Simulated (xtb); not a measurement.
**C3H6FN (SMILES CC/N=C\F): levels of theory compared**

We compute a comparison of 3 runs (GFN-FF, GFN2-xTB, GFN1-xTB) of C3H6FN. 

The results are computed with xtb 6.7.1 later snapshot.

3 further runs of the same task are left out: 3 set aside as unsound or not needed.

### 1 The system as given

C3H6FN: 11 atoms, total charge 0, spin state singlet. SMILES: `CC/N=C\F`. The shape was relaxed beforehand at GFN2-xTB. This is one conformer, not always the lowest.

Bond lengths: C1–C2 1.525 Å, C2–N3 1.437 Å, N3–C4 1.232 Å, C4–F5 1.359 Å, C1–H6 1.086 Å, C1–H7 1.087 Å, C1–H8 1.086 Å, C2–H9 1.094 Å, C2–H10 1.098 Å, C4–H11 1.081 Å. Some angles: C1–C2–N3 109.0°, C2–N3–C4 124.0°, N3–C4–F5 125.7°, C1–C2–H9 109.3°, C1–C2–H10 110.6°, N3–C2–H9 106.2°, N3–C2–H10 112.8°, C2–C1–H6 109.9°, C2–C1–H7 110.3°, C2–C1–H8 109.9°.

### 2 Energy and forces at GFN-FF (run 1)

xtb.inp reads:

```
$chrg 0
$spin 0
$end
```

mol.coord reads:

```
$coord
     -1.905184084325      1.160027278863      1.863666801367  c
      0.716225098494      0.507334772678      0.857708893445  c
      0.574930276156     -1.817803148323     -0.536625527610  n
      1.316326526631     -2.068248551619     -2.729671592499  c
      2.407775644431     -0.237141731379     -4.162915474461  f
     -1.796505934898      2.815824206521      3.072826959470  h
     -3.187306568100      1.556189463629      0.307685207612  h
     -2.651512519985     -0.419046768136      2.942303576042  h
      1.988067472151      0.149231672062      2.448215783498  h
      1.476121767729      2.075013771145     -0.268378904219  h
      1.184234670519     -3.829076457284     -3.755698391865  h
$end
```

Command:

```console
$ xtb mol.coord --gff --grad --input xtb.inp | tee run.log
```

Output:

```text
* xtb version 6.7.1
[...]
         ::                     SUMMARY                     ::
         :::::::::::::::::::::::::::::::::::::::::::::::::::::
         :: total energy              -1.698529061882 Eh    ::
         :: gradient norm              0.075673859338 Eh/a0 ::
         ::.................................................::
         :: bond energy               -1.745741397653 Eh    ::
         :: angle energy               0.004262573368 Eh    ::
         :: torsion energy             0.000444896975 Eh    ::
         :: repulsion energy           0.090321153646 Eh    ::
         :: electrostat energy        -0.042463850992 Eh    ::
         :: dispersion energy         -0.004055589498 Eh    ::
         :: HB energy                  0.000000000000 Eh    ::
         :: XB energy                  0.000000000000 Eh    ::
         :: bonded atm energy         -0.001296847728 Eh    ::
         :: external energy            0.000000000000 Eh    ::
         :: add. restraining           0.000000000000 Eh    ::
         :: total charge               0.000000000000 e     ::
[...]
molecular dipole:
                 x           y           z       tot (Debye)
 q only:       -0.646       0.280       1.037       3.186
           -------------------------------------------------
          | TOTAL ENERGY               -1.698529061882 Eh   |
          | GRADIENT NORM               0.075673859338 Eh/α |
           -------------------------------------------------
########################################################################
[WARNING] Runtime exception occurred
-1- gfnff_setup: Could not read topology file.
########################################################################
[...]
```

Standard error:

```text
normal termination of xtb
```

It took 0.013 s on 1 thread of Arm Neoverse V1, shared host.

### 3 Energy and forces at GFN2-xTB (run 2)

detailed.inp reads:

```
$chrg 0
$spin 0
$end
```

input.xyz reads:

```xyz
11
C3H6FN
C     -1.008180     0.613860     0.986210
C      0.379010     0.268470     0.453880
N      0.304240    -0.961940    -0.283970
C      0.696570    -1.094470    -1.444480
F      1.274140    -0.125490    -2.202920
H     -0.950670     1.490070     1.626070
H     -1.686650     0.823500     0.162820
H     -1.403120    -0.221750     1.557000
H      1.052040     0.078970     1.295540
H      0.781130     1.098050    -0.142020
H      0.626670    -2.026260    -1.987430
```

Command:

```console
$ xtb input.xyz --grad --gfn 2 --json --input detailed.inp > input.out 2> xtb.err
```

Output:

```text
* xtb version 6.7.1
[...]
          :  # basis functions                  26          :
[...]
          :  # electrons                        30          :
[...]
          :  Hamiltonian                  GFN2-xTB          :
[...]
          :  net charge                          0          :
          :  unpaired electrons                  0          :
[...]
   *** convergence criteria satisfied after 10 iterations ***
[...]
         ::                     SUMMARY                     ::
         :::::::::::::::::::::::::::::::::::::::::::::::::::::
         :: total energy             -17.117185935399 Eh    ::
         :: gradient norm              0.000485529932 Eh/a0 ::
         :: HOMO-LUMO gap              4.249133059260 eV    ::
         ::.................................................::
         :: SCC energy               -17.310032344973 Eh    ::
         :: -> isotropic ES            0.019415293394 Eh    ::
         :: -> anisotropic ES          0.002279719271 Eh    ::
         :: -> anisotropic XC          0.009308148152 Eh    ::
         :: -> dispersion             -0.004839353842 Eh    ::
         :: repulsion energy           0.192846409574 Eh    ::
         :: add. restraining           0.000000000000 Eh    ::
         :: total charge              -0.000000000000 e     ::
         :::::::::::::::::::::::::::::::::::::::::::::::::::::
[...]
        15        2.0000           -0.4038667             -10.9898 (HOMO)
        16                         -0.2477139              -6.7406 (LUMO)
[...]
     #   Z          covCN         q      C6AA      α(0)
     1   6          3.755    -0.107    22.607     6.780
     2   6          3.759     0.027    20.164     6.402
     3   7          1.825    -0.212    26.436     7.619
     4   6          2.647     0.222    23.333     7.902
     5   9          0.785    -0.227    11.522     4.010
     6   1          0.925     0.046     2.375     2.410
     7   1          0.925     0.045     2.378     2.411
     8   1          0.925     0.056     2.245     2.343
     9   1          0.924     0.056     2.247     2.344
    10   1          0.924     0.032     2.552     2.498
    11   1          0.926     0.062     2.176     2.307
[...]
          | TOTAL ENERGY              -17.117185935399 Eh   |
          | GRADIENT NORM               0.000485529932 Eh/α |
          | HOMO-LUMO GAP               4.249133059260 eV   |
           -------------------------------------------------
[...]
```

Standard error:

```text
normal termination of xtb
```

Wall time 0.026 s (1 thread of Arm Neoverse V1, shared host).

### 4 Energy and forces at GFN1-xTB (run 3)

struc.tmol reads:

```
$coord
     -1.905184084325      1.160027278863      1.863666801367  c
      0.716225098494      0.507334772678      0.857708893445  c
      0.574930276156     -1.817803148323     -0.536625527610  n
      1.316326526631     -2.068248551619     -2.729671592499  c
      2.407775644431     -0.237141731379     -4.162915474461  f
     -1.796505934898      2.815824206521      3.072826959470  h
     -3.187306568100      1.556189463629      0.307685207612  h
     -2.651512519985     -0.419046768136      2.942303576042  h
      1.988067472151      0.149231672062      2.448215783498  h
      1.476121767729      2.075013771145     -0.268378904219  h
      1.184234670519     -3.829076457284     -3.755698391865  h
$end
```

Command:

```console
$ xtb struc.tmol --json --gfn1 -u 0 --grad | tee struc.out
```

Output:

```text
* xtb version 6.7.1
[...]
          :  # basis functions                  32          :
[...]
          :  # electrons                        30          :
[...]
          :  Hamiltonian                  GFN1-xTB          :
[...]
          :  net charge                          0          :
          :  unpaired electrons                  0          :
[...]
   *** convergence criteria satisfied after 10 iterations ***
[...]
         ::                     SUMMARY                     ::
         :::::::::::::::::::::::::::::::::::::::::::::::::::::
         :: total energy             -17.890231821796 Eh    ::
         :: gradient norm              0.018797133113 Eh/a0 ::
         :: HOMO-LUMO gap              4.889118993409 eV    ::
         ::.................................................::
         :: SCC energy               -18.072384459126 Eh    ::
         :: -> electrostatic           0.032799368195 Eh    ::
         :: repulsion energy           0.185126711480 Eh    ::
         :: dispersion energy         -0.002974074150 Eh    ::
         :: halogen bond corr.         0.000000000000 Eh    ::
         :: add. restraining           0.000000000000 Eh    ::
         :: total charge              -0.000000000000 e     ::
         :::::::::::::::::::::::::::::::::::::::::::::::::::::
[...]
        15        2.0000           -0.4428826             -12.0514 (HOMO)
        16                         -0.2632108              -7.1623 (LUMO)
[...]
     #   Z sym  total        # sym  WBO       # sym  WBO       # sym  WBO
 ---------------------------------------------------------------------------
     1   6      3.996 --     2      1.006     6      0.988     7      0.988
                             8      0.987
     2   6      3.963 --     1      1.006    10      0.976     3      0.973
                             9      0.967
     3   7      3.093 --     4      1.945     2      0.973     5      0.126
     4   6      3.878 --     3      1.945    11      0.961     5      0.910
     5   9      1.082 --     4      0.910     3      0.126
     6   1      1.005 --     1      0.988
     7   1      1.005 --     1      0.988
     8   1      1.006 --     1      0.987
     9   1      1.015 --     2      0.967
    10   1      1.006 --     2      0.976
    11   1      1.017 --     4      0.961
[...]
          | TOTAL ENERGY              -17.890231821796 Eh   |
          | GRADIENT NORM               0.018797133113 Eh/α |
          | HOMO-LUMO GAP               4.889118993409 eV   |
           -------------------------------------------------
[...]
```

Standard error:

```text
normal termination of xtb
```

Wall time 0.022 s (1 thread of Arm Neoverse V1, shared host).

### 5 Overview of the runs

```tsv
run	level	energy (Eh)	dipole moment (D)	dispersion energy (kJ/mol)	largest force (eV/Å)	wall time
1	GFN-FF	-1.698529	3.19	-10.65	2.550	0.013 s
2	GFN2-xTB	-17.117186	0.80	-12.71	0.018	0.026 s
3	GFN1-xTB	-17.890232	0.40	-7.81	0.550	0.022 s
```

### 6 Results

```
                       quantity         value
            run 3: total energy  -17.89023 Eh
           run 3: dipole moment        0.40 D
             run 3: HOMO energy     -12.05 eV
             run 3: LUMO energy      -7.16 eV
           run 3: HOMO–LUMO gap       4.89 eV
       run 3: dispersion energy  -7.81 kJ/mol
run 3: largest force on an atom    0.550 eV/Å
```

What this shows: The dipole moment (its size) runs from 0.40 D (GFN1-xTB) to 3.19 D (GFN-FF). Force-field and semi-empirical energies have zeros of their own, so their totals don't compare. All runs together took 0.061 s, the longest 0.026 s.
